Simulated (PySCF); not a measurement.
**C5H9N: a tour of settings**

Which settings matter for C5H9N (`C#CC[C@H](C)N`)?

The runs use PySCF 2.14.0, with density-fitted response routines of our own; the level of theory stands in each step. All values are computed, except where a source is named. Atoms are numbered from 0 throughout.

### 1 The starting structure

15 atoms, charge 0, multiplicity 1; geometry from: GFN2-xTB.

Bonds of the start (Å): C0–C1 1.20, C1–C2 1.45, C2–C3 1.54, C3–C4 1.53, C3–N5 1.46, C0–H6 1.05, C2–H7 1.09, C2–H8 1.09, C3–H9 1.11, C4–H10 1.09, C4–H11 1.09, C4–H12 1.09, N5–H13 1.01, N5–H14 1.01.

### 2 Spin-spin couplings: B97-D/6-311+G(2d,p)

Job settings and geometry (Å):

```
{"job": {"kind": "j", "xc": "B97-D", "basis": "6-311+G(2d,p)"}, "charge": 0, "multiplicity": 1}
C      3.008818    -0.028762    -0.034141
C      1.890181    -0.454327    -0.037029
C      0.516190    -0.909573    -0.020777
C     -0.453690     0.259454     0.220267
C     -1.872924    -0.257746     0.440007
N     -0.440637     1.107373    -0.963238
H      3.999615     0.315236    -0.037107
H      0.397864    -1.657056     0.767588
H      0.275574    -1.367824    -0.982989
H     -0.126014     0.796869     1.131838
H     -2.204990    -0.803090    -0.439537
H     -1.913120    -0.914456     1.305766
H     -2.554863     0.573657     0.605446
H      0.503718     1.427296    -1.151485
H     -1.030135     1.920938    -0.826521
```

Method: B97-D/6-311+G(2d,p) indirect spin-spin coupling, non-relativistic, gas phase.

Started as:

```console
$ OMP_NUM_THREADS=1 python probes_run.py task.json out
```

This one command runs all jobs of the session in turn.

The log of the run:

```text
coarse grid: 12072 points
cycle   1  E = -250.4184500192  dE =  4.749e-01  |g| = 6.399e-01  |ddm| = 1.219e+01
cycle   2  E = -250.2830850564  dE =  1.354e-01  |g| = 9.800e-01  |ddm| = 2.075e+01
cycle   3  E = -250.5209255447  dE = -2.378e-01  |g| = 1.502e-01  |ddm| = 1.454e+01
cycle   4  E = -250.5250603555  dE = -4.135e-03  |g| = 6.330e-02  |ddm| = 7.713e-01
cycle   5  E = -250.5255090230  dE = -4.487e-04  |g| = 4.547e-02  |ddm| = 1.593e-01
cycle   6  E = -250.5260307629  dE = -5.217e-04  |g| = 7.299e-03  |ddm| = 1.404e-01
cycle   7  E = -250.5260430659  dE = -1.230e-05  |g| = 1.584e-03  |ddm| = 2.081e-02
cycle   8  E = -250.5260436323  dE = -5.664e-07  |g| = 5.248e-04  |ddm| = 8.185e-03
final grid: 115384 points
cycle   9  E = -250.5131629271  dE = -1.564e-04  |g| = 1.183e-02  |ddm| = 3.018e-01
cycle  10  E = -250.5131058772  dE =  5.705e-05  |g| = 1.901e-02  |ddm| = 1.791e-01
cycle  11  E = -250.5131864888  dE = -8.061e-05  |g| = 5.050e-03  |ddm| = 1.113e-01
cycle  12  E = -250.5131924229  dE = -5.934e-06  |g| = 1.667e-03  |ddm| = 1.113e-02
cycle  13  E = -250.5131930334  dE = -6.106e-07  |g| = 5.004e-04  |ddm| = 4.212e-03
cycle  14  E = -250.5131930978  dE = -6.436e-08  |g| = 6.376e-05  |ddm| = 4.259e-03
cycle  15  E = -250.5131930986  dE = -8.313e-10  |g| = 2.590e-05  |ddm| = 2.547e-04
converged SCF energy = -250.5131930986

Indirect spin-spin couplings (Hz)
  i      j    bonds     total        FC       PSO       DSO        SD
  0 C    1 C    1    195.980   190.328     5.553     0.099         -
  0 C    2 C    2     10.834    11.130    -0.158    -0.137         -
  0 C    3 C    3      2.692     2.782    -0.043    -0.047         -
  0 C    4 C    4      0.695     0.660     0.103    -0.068         -
  0 C    5 N    4      0.175     0.152    -0.011     0.012     0.022
  0 C    6 H    1    226.791   226.880    -0.581     0.492         -
  0 C    7 H    3      4.596     4.345     0.688    -0.437         -
  0 C    8 H    3      4.340     4.075     0.701    -0.435         -
  0 C    9 H    4     -0.297    -0.210    -0.009    -0.078         -
  0 C   12 H    5      0.477     0.476     0.256    -0.254         -
  1 C    2 C    1     71.510    73.019    -1.743     0.235         -
  1 C    3 C    2     -5.506    -5.417    -0.143     0.055         -
  1 C    4 C    3      7.071     7.075     0.051    -0.055         -
  1 C    5 N    3     -0.534    -0.532     0.009    -0.011     0.000
  1 C    6 H    2     41.843    38.012     5.037    -1.206         -
  1 C    7 H    2    -12.374   -12.232    -0.074    -0.068         -
  1 C    8 H    2    -11.663   -11.524    -0.081    -0.058         -
  1 C    9 H    3      3.879     3.804    -0.122     0.198         -
  1 C   10 H    4     -0.300    -0.292     0.200    -0.207         -
  1 C   12 H    4      2.048     2.073     0.254    -0.279         -
  1 C   14 H    4     -0.262    -0.235     0.308    -0.335         -
  2 C    3 C    1     36.175    36.430    -0.513     0.258         -
  2 C    4 C    2     -0.110     0.054    -0.184     0.020         -
  2 C    5 N    2     -4.366    -4.488     0.116    -0.009     0.015
  2 C    6 H    3      3.176     3.161     0.497    -0.483         -
  2 C    7 H    1    115.963   114.188     0.827     0.948         -
  2 C    8 H    1    118.555   116.902     0.679     0.973         -
  2 C    9 H    2     -1.015    -0.947    -0.049    -0.020         -
  2 C   10 H    3      3.334     3.344    -0.091     0.081         -
  2 C   11 H    3      2.334     2.344    -0.077     0.067         -
  2 C   12 H    3     10.724    10.818     0.317    -0.412         -
  2 C   13 H    3      1.124     1.135    -0.093     0.081         -
  2 C   14 H    3     10.552    10.660     0.460    -0.568         -
  3 C    4 C    1     36.683    37.094    -0.630     0.220         -
  3 C    5 N    1     -3.597    -3.086     0.222    -0.092    -0.641
  3 C    6 H    4     -2.236    -2.165     0.171    -0.242         -
  3 C    7 H    2     -4.521    -4.539     0.024    -0.007         -
  3 C    8 H    2     -6.855    -6.914     0.050     0.009         -
  3 C    9 H    1    120.683   119.342     0.183     1.158         -
  3 C   10 H    2     -6.547    -6.542     0.054    -0.059         -
  3 C   11 H    2     -3.355    -3.317     0.033    -0.071         -
  3 C   12 H    2     -5.177    -5.126     0.025    -0.076         -
  3 C   13 H    2     -3.793    -3.780     0.233    -0.246         -
  3 C   14 H    2     -2.914    -2.906     0.280    -0.288         -
  4 C    5 N    2     -4.819    -4.972     0.140    -0.001     0.015
  4 C    7 H    3      2.975     2.983    -0.088     0.080         -
  4 C    8 H    3      1.865     1.904    -0.035    -0.003         -
  4 C    9 H    2     -0.529    -0.401    -0.006    -0.122         -
  4 C   10 H    1    113.322   111.555     1.048     0.719         -
  4 C   11 H    1    109.980   108.088     1.198     0.694         -
  4 C   12 H    1    110.732   108.819     1.216     0.697         -
  4 C   13 H    3     10.528    10.654     0.473    -0.598         -
  4 C   14 H    3      0.682     0.688     0.025    -0.031         -
  5 N    7 H    3     -4.559    -4.634    -0.110     0.190    -0.005
  5 N    8 H    3     -1.667    -1.667     0.037    -0.055     0.018
  5 N    9 H    2      1.169     1.145    -0.113     0.099     0.037
  5 N   10 H    3     -1.279    -1.313     0.044    -0.020     0.010
  5 N   11 H    3     -6.487    -6.576    -0.101     0.196    -0.005
  5 N   12 H    3     -1.429    -1.390    -0.063     0.004     0.020
  5 N   13 H    1    -56.981   -54.047    -2.421    -0.312    -0.203
  5 N   14 H    1    -57.196   -53.981    -2.663    -0.299    -0.252
  6 H    7 H    4     -3.486    -3.322     1.398    -1.562         -
  6 H    8 H    4     -3.307    -3.147     1.399    -1.559         -
  6 H   12 H    6     -0.173    -0.058     0.756    -0.871         -
  6 H   14 H    6     -0.161    -0.008     0.852    -1.005         -
  7 H    8 H    2    -15.311   -15.177     1.946    -2.080         -
  7 H    9 H    3      1.196     1.248     0.286    -0.338         -
  7 H   10 H    4     -0.316    -0.276     0.186    -0.227         -
  7 H   13 H    4     -0.467    -0.171     1.585    -1.881         -
  7 H   14 H    4      1.733     2.016     1.892    -2.175         -
  8 H    9 H    3      7.467     7.886     2.271    -2.690         -
  8 H   11 H    4     -0.361    -0.259     0.585    -0.686         -
  8 H   12 H    4     -0.614    -0.392     1.312    -1.533         -
  8 H   13 H    4     -0.214    -0.165     0.080    -0.129         -
  8 H   14 H    4     -0.373    -0.115     1.793    -2.051         -
  9 H   10 H    3      8.561     9.006     2.314    -2.759         -
  9 H   11 H    3      1.786     1.825     0.191    -0.230         -
  9 H   12 H    3      3.256     3.329     0.249    -0.323         -
  9 H   13 H    3      1.618     1.737     0.498    -0.617         -
  9 H   14 H    3      2.187     2.287     0.484    -0.584         -
 10 H   11 H    2    -12.343   -12.191     2.407    -2.559         -
 10 H   12 H    2    -13.036   -12.910     2.339    -2.465         -
 10 H   13 H    4     -0.525    -0.259     1.714    -1.980         -
 10 H   14 H    4     -0.286    -0.160     0.604    -0.730         -
 11 H   12 H    2    -13.280   -13.147     2.421    -2.554         -
 11 H   13 H    4      2.482     2.765     1.878    -2.161         -
 11 H   14 H    4     -0.571    -0.297     1.482    -1.755         -
 12 H   13 H    4     -0.249     0.002     1.801    -2.052         -
 13 H   14 H    2     -9.668   -10.018     4.571    -4.221         -
```

Run time: 37 s. Hardware: 1 thread of Arm Neoverse V2, shared host; peak memory 0.63 GiB.

The basis is not made for couplings: without tight functions at the nuclei these values are rough.

Couplings of 1 Hz or more, nine at most for each number of bonds, with means over like pairs (isotopes 13C, 1H, 15N):

| pair | bonds | J (Hz) | Fermi contact (Hz) | dihedral (°) |
| --- | --- | --- | --- | --- |
| C0–H6 | 1 | 226.8 | 226.9 | – |
| C0–C1 | 1 | 196.0 | 190.3 | – |
| C3–H9 | 1 | 120.7 | 119.3 | – |
| C2–H8 | 1 | 118.6 | 116.9 | – |
| C2–H7 | 1 | 116.0 | 114.2 | – |
| C4–H10 | 1 | 111.3 | 109.5 | – |
| C1–C2 | 1 | 71.5 | 73.0 | – |
| N5–H13 | 1 | -57.1 | -54.0 | – |
| C3–C4 | 1 | 36.7 | 37.1 | – |
| C1–H6 | 2 | 41.8 | 38.0 | – |
| H7–H8 | 2 | -15.3 | -15.2 | – |
| H10–H11 | 2 | -12.9 | -12.7 | – |
| C1–H7 | 2 | -12.4 | -12.2 | – |
| C1–H8 | 2 | -11.7 | -11.5 | – |
| C0–C2 | 2 | 10.8 | 11.1 | – |
| H13–H14 | 2 | -9.7 | -10.0 | – |
| C3–H8 | 2 | -6.9 | -6.9 | – |
| C1–C3 | 2 | -5.5 | -5.4 | – |
| H8–H9 | 3 | 7.5 | 7.9 | -173 |
| C1–C4 | 3 | 7.1 | 7.1 | -172 |
| C2–H13 | 3 | 5.8 | 5.9 | – |
| C4–H13 | 3 | 5.6 | 5.7 | – |
| C2–H10 | 3 | 5.5 | 5.5 | – |
| C0–H7 | 3 | 4.6 | 4.3 | – |
| N5–H7 | 3 | -4.6 | -4.6 | -170 |
| H9–H10 | 3 | 4.5 | 4.7 | – |
| C0–H8 | 3 | 4.3 | 4.1 | – |
| H6–H7 | 4 | -3.5 | -3.3 | – |
| H6–H8 | 4 | -3.3 | -3.1 | – |
| C3–H6 | 4 | -2.2 | -2.2 | – |

The spin-dipole term was solved for some atoms only; pairs without it lack that part.

Quadrupole couplings from the field gradients of the same density:

| atom | isotope | eQq/h (MHz) | η |
| --- | --- | --- | --- |
| N5 | 14N | -4.915 | 0.15 |

### 3 TDDFT and polarisability: OLYP/def2-SVPD

Settings changed since step 2:

```diff
@@ -1,2 +1,2 @@
-{"job": {"kind": "j", "xc": "B97-D", "basis": "6-311+G(2d,p)"}, "charge": 0, "multiplicity": 1}
+{"job": {"kind": "uv", "xc": "OLYP", "basis": "def2-SVPD", "nstates": 1, "ntriplets": 2, "tda": false, "scf": {"damp": 2.0, "max_cycle": 60}}, "charge": 0, "multiplicity": 1}
 C      3.008818    -0.028762    -0.034141
```

With the program's defaults for keys left out, this is: TDDFT OLYP/def2-SVPD, vertical, gas phase, core orbitals frozen in the response.

The log of the run:

```text
damping 2.00 in the first 6 cycles
final grid: 115384 points
cycle   1  E = -250.2610045317  dE =  4.256e-01  |g| = 5.967e-01  |ddm| = 1.025e+01
cycle   2  E = -249.4616095756  dE =  7.994e-01  |g| = 1.863e+00  |ddm| = 3.552e+00
cycle   3  E = -243.9850171213  dE =  5.477e+00  |g| = 5.013e+00  |ddm| = 1.390e+01
cycle   4  E = -212.6278921656  dE =  3.136e+01  |g| = 9.965e+00  |ddm| = 1.869e+02
cycle   5  E = -167.3353646070  dE =  4.529e+01  |g| = 1.007e+01  |ddm| = 2.674e+02
cycle   6  E = -172.8742194614  dE = -5.539e+00  |g| = 1.319e+01  |ddm| = 4.202e+02
cycle   7  E = -175.2288325216  dE = -2.355e+00  |g| = 1.097e+01  |ddm| = 2.375e+02
cycle   8  E = -165.5754265467  dE =  9.653e+00  |g| = 1.428e+01  |ddm| = 1.994e+02
cycle   9  E = -238.3007197811  dE = -7.273e+01  |g| = 5.813e+00  |ddm| = 1.259e+02
cycle  10  E = -234.0323181620  dE =  4.268e+00  |g| = 5.862e+00  |ddm| = 7.913e+01
cycle  11  E = -249.6830030536  dE = -1.565e+01  |g| = 1.507e+00  |ddm| = 6.402e+01
cycle  12  E = -249.8114038761  dE = -1.284e-01  |g| = 1.427e+00  |ddm| = 1.246e+01
cycle  13  E = -250.3335751682  dE = -5.222e-01  |g| = 3.297e-01  |ddm| = 1.008e+01
cycle  14  E = -250.3578086532  dE = -2.423e-02  |g| = 1.104e-01  |ddm| = 1.816e+00
cycle  15  E = -250.3602138699  dE = -2.405e-03  |g| = 5.014e-02  |ddm| = 3.306e-01
cycle  16  E = -250.3608372443  dE = -6.234e-04  |g| = 9.042e-03  |ddm| = 1.084e-01
cycle  17  E = -250.3608540953  dE = -1.685e-05  |g| = 3.955e-03  |ddm| = 3.795e-02
cycle  18  E = -250.3608576676  dE = -3.572e-06  |g| = 1.502e-03  |ddm| = 1.028e-02
cycle  19  E = -250.3608582624  dE = -5.948e-07  |g| = 4.688e-04  |ddm| = 3.966e-03
cycle  20  E = -250.3608583154  dE = -5.303e-08  |g| = 1.524e-04  |ddm| = 1.054e-03
cycle  21  E = -250.3608583214  dE = -5.980e-09  |g| = 2.553e-05  |ddm| = 3.418e-04
cycle  22  E = -250.3608583216  dE = -1.467e-10  |g| = 1.109e-05  |ddm| = 8.806e-05
converged SCF energy = -250.3608583216

Static polarisability (au): isotropic 69.623, principal 56.732 62.613 89.525

Singlet excitations
state   eV       nm        f      main configurations
  1   5.2637    235.5   0.01235   H->L 0.99

Triplet excitations (Tamm-Dancoff, eV): 5.1367 5.4850
```

It took 49 s on 1 thread of Arm Neoverse V2, shared host; peak memory 0.57 GiB.

Despite a damping factor outside the range 0 to 1, the SCF converged in 22 cycles.

The orbitals next to the gap, with their largest atomic shares:

| orbital | eV | atoms |
| --- | --- | --- |
| HOMO−3 | -8.57 | C4 25 %, C3 19 %, H10 14 % |
| HOMO−2 | -6.47 | C0 40 %, C1 37 %, C2 6 % |
| HOMO−1 | -6.39 | C0 42 %, C1 39 %, C2 8 % |
| HOMO | -5.39 | N5 63 %, C3 12 %, H9 6 % |
| LUMO | -0.22 | C4 16 %, H14 10 %, C3 9 % |
| LUMO+1 | 0.27 | C0 26 %, C1 25 %, H6 10 % |
| LUMO+2 | 0.41 | C0 31 %, C1 26 %, H6 12 % |

With each of the 1 states as a Gaussian band of 0.4 eV half-width at 1/e, the curve within the window shown has maxima at 236 nm (ε 500) L/(mol cm). Beyond the last state computed it falls off for lack of states. The curve at chosen wavelengths:

```
 nm  ε (L/mol/cm)
223           285
225           338
226           363
228           410
230           450
232           478
233           489
235           499
237           497
238           492
240           473
242           445
244           409
245           390
247           348
249           305
251           263
252           242
254           203
256           168
257           152
259           123
261            98
263            77
264            68
266            53
```

Leading natural transition orbitals of singlet state 1: the hole lies on N5 63 %; H9, H13, H14 about 8 % each; the particle on 4 H atoms about 13 % each; H9 10 %; H13 7 %.

Further results of this job:

| property | computed |
| --- | --- |
| dipole moment (D) | 1.10 |
| polarisability (Å³) | 10.32 |
| HOMO–LUMO gap (eV) | 5.16 |
| −ε(HOMO) (eV) | 5.39 |

The fields below are evaluated on a grid from the run's orbitals.

Frontier orbitals at OLYP/def2-SVPD, with the share of their density that lies nearest to each atom:

| orbital | energy (eV) | lies on |
| --- | --- | --- |
| HOMO | -5.39 | N5 63 %; H9, H13, H14 about 9 % each |
| LUMO | -0.22 | H14 15 %; 4 H atoms about 12 % each; H13 8 % |

ELF in a plane through or near 7 of the atoms.

Values, 10 rows by 14 columns:
```
0.00 0.00 0.00 0.00 0.00 0.00 0.00 0.00 0.00 0.00 0.00 0.00 0.00 0.00
0.00 0.00 0.00 0.00 0.00 0.00 0.00 0.00 0.00 0.00 0.00 0.00 0.00 0.00
0.00 0.00 0.00 0.00 0.01 0.01 0.90 0.85 0.01 0.14 0.01 0.00 0.00 0.00
0.00 0.00 0.01 0.30 0.47 0.18 0.94 0.93 0.26 0.96 0.24 0.00 0.00 0.00
0.00 0.00 0.22 0.64 0.88 0.44 0.55 0.65 0.57 0.65 0.18 0.01 0.00 0.00
0.00 0.02 0.95 0.98 0.47 0.67 0.16 0.23 0.88 0.90 0.95 0.06 0.00 0.00
0.00 0.00 0.26 0.40 0.54 0.04 0.28 0.70 0.18 0.27 0.80 0.01 0.00 0.00
0.00 0.00 0.00 0.00 0.01 0.02 0.76 0.55 0.98 0.03 0.00 0.00 0.00 0.00
0.00 0.00 0.00 0.00 0.00 0.00 0.02 0.05 0.34 0.00 0.00 0.00 0.00 0.00
0.00 0.00 0.00 0.00 0.00 0.00 0.00 0.00 0.00 0.00 0.00 0.00 0.00 0.00
```
The map spans 13.2 Å across and 9.4 Å up, centred on the molecule. Atoms in the plane (x, y in Å): C0 (-3.0, 0.1), C1 (-1.9, 0.5), C3 (0.5, -0.2), C4 (1.9, 0.4), H6 (-4.0, -0.2), H7 (-0.3, 1.8), H14 (1.0, -2.1).

On the surface of density 0.002 e/bohr³ the electrostatic potential runs from -1.48 V near N5 to 1.28 V near H14.

### 4 NMR shieldings: PBE0/aug-pcSseg-1 in acetonitrile

Settings changed since step 3:

```diff
@@ -1,2 +1,2 @@
-{"job": {"kind": "uv", "xc": "OLYP", "basis": "def2-SVPD", "nstates": 1, "ntriplets": 2, "tda": false, "scf": {"damp": 2.0, "max_cycle": 60}}, "charge": 0, "multiplicity": 1}
+{"job": {"kind": "nmr", "xc": "PBE0", "basis": "aug-pcSseg-1", "solvent": "acetonitrile", "pop": false}, "charge": 0, "multiplicity": 1}
 C      3.008818    -0.028762    -0.034141
```

Level: GIAO PBE0/aug-pcSseg-1 NMR shielding, non-relativistic, IEF-PCM acetonitrile.

The log of the run:

```text
coarse grid: 12072 points
cycle   1  E = -250.2239855401  dE =  6.205e-01  |g| = 4.664e-01  |ddm| = 8.542e+00
cycle   2  E = -250.2203248245  dE =  3.661e-03  |g| = 4.988e-01  |ddm| = 2.620e+00
cycle   3  E = -250.2781369153  dE = -5.781e-02  |g| = 6.868e-02  |ddm| = 1.364e+00
cycle   4  E = -250.2790061893  dE = -8.693e-04  |g| = 2.571e-02  |ddm| = 1.856e-01
cycle   5  E = -250.2791418261  dE = -1.356e-04  |g| = 9.567e-03  |ddm| = 7.376e-02
cycle   6  E = -250.2791611095  dE = -1.928e-05  |g| = 3.467e-03  |ddm| = 2.353e-02
cycle   7  E = -250.2791640045  dE = -2.895e-06  |g| = 5.581e-04  |ddm| = 8.396e-03
final grid: 115384 points
cycle   8  E = -250.3142932811  dE = -4.857e-05  |g| = 7.814e-03  |ddm| = 3.420e-01
cycle   9  E = -250.3142890691  dE =  4.212e-06  |g| = 8.991e-03  |ddm| = 4.890e-02
cycle  10  E = -250.3143086207  dE = -1.955e-05  |g| = 1.078e-03  |ddm| = 2.240e-02
cycle  11  E = -250.3143088676  dE = -2.470e-07  |g| = 3.587e-04  |ddm| = 2.579e-03
cycle  12  E = -250.3143088930  dE = -2.537e-08  |g| = 1.579e-04  |ddm| = 9.789e-04
cycle  13  E = -250.3143088990  dE = -5.951e-09  |g| = 2.798e-05  |ddm| = 4.434e-04
cycle  14  E = -250.3143088991  dE = -1.616e-10  |g| = 9.529e-06  |ddm| = 7.948e-05
converged SCF energy = -250.3143088991

GIAO shielding tensors (ppm)
atom      isotropic    diamagn.    paramagn.     s11        s22        s33       span
  0 C      111.015     254.167    -143.152     36.382     41.898    254.766    218.384
  1 C       93.707     235.957    -142.250    -10.919     -2.038    294.077    304.996
  2 C      156.981     259.614    -102.633    142.227    150.120    178.596     36.369
  3 C      133.654     229.266     -95.611    129.039    130.825    141.099     12.060
  4 C      161.487     271.556    -110.069    143.567    152.432    188.461     44.894
  5 N      211.428     307.080     -95.652    182.267    208.418    243.599     61.332
  6 H       30.005      38.033      -8.028     24.584     24.769     40.662     16.078
  7 H       29.080      23.021       6.059     23.172     29.499     34.569     11.397
  8 H       29.547      25.703       3.844     25.227     29.428     33.985      8.758
  9 H       27.988      28.507      -0.519     25.183     25.942     32.837      7.654
 10 H       30.812      32.123      -1.311     27.486     29.068     35.881      8.395
 11 H       30.520      28.825       1.695     26.187     28.336     37.036     10.849
 12 H       30.438      28.672       1.766     26.307     28.084     36.923     10.616
 13 H       29.499      30.911      -1.413     21.552     28.935     38.009     16.457
 14 H       30.185      33.754      -3.569     23.382     27.228     39.946     16.564
```

It took 34 s on 1 thread of Arm Neoverse V2, shared host; peak memory 1.1 GiB.

No reference compound was run at this level, so shieldings alone are listed. Atoms listed in one row are averaged.

| atoms | environment | σ (ppm) |
| --- | --- | --- |
| C1 | alkyne carbon | 93.7 |
| C0 | terminal alkyne carbon | 111.0 |
| C3 | sp3 CH bonded to N | 133.7 |
| C2 | propargylic sp3 CH2 | 157.0 |
| C4 | methyl carbon | 161.5 |
| H9 | hydrogen on an sp3 CH bonded to N | 27.99 |
| H7 | hydrogen on a propargylic sp3 CH2 | 29.08 |
| H8 | hydrogen on a propargylic sp3 CH2 | 29.55 |
| H13, H14 | hydrogen on an amine nitrogen | 29.84 |
| H6 | hydrogen on a terminal alkyne carbon | 30.00 |
| H10, H11, H12 | hydrogen on a methyl carbon | 30.59 |
| N5 | amine nitrogen | 211.4 |

(Continued in part 2 of 2.)
